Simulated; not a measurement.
Molecule: CN (charge 0, doublet). 
Geometry from a B3LYP-D3(BJ)/def2-TZVP optimisation:
SMILES: [N+]#[C-]
```xyz
2

C      0.0000     0.0000    -0.6258
N      0.0000     0.0000     0.5364
```
Charge 0, spin multiplicity 2.

Basis-set convergence of Hartree-Fock and MP2 correlation energies (hartree) with the program. Correlated levels leave the core frozen unless marked. Open shells are spin-unrestricted. No spin-orbit coupling. Non-relativistic.

The UHF reference is spin-contaminated (<S^2> 0.37 over the pure value in the largest basis). The T1 diagnostic of CCSD in the largest basis is 0.086, which is high, so the coupled-cluster rows are less sure than usual.

```
basis    functions      E(HF)  E(corr, MP2)
-------  ---------  ---------  ------------
cc-pVDZ         28  -92.21304      -0.22406
cc-pVTZ         60  -92.23520      -0.27648
cc-pVQZ        110  -92.24165      -0.29568
cc-pV5Z        182  -92.24290      -0.30349
```

Extrapolating the two largest sets (X = 4 and 5) as X^-3: E(corr) = (125·(-0.30349) - 64·(-0.29568))/61 = -0.3117 Eh, an estimate of the basis-set limit. The largest set recovers 97.4 % of it, the smallest 71.9 %.
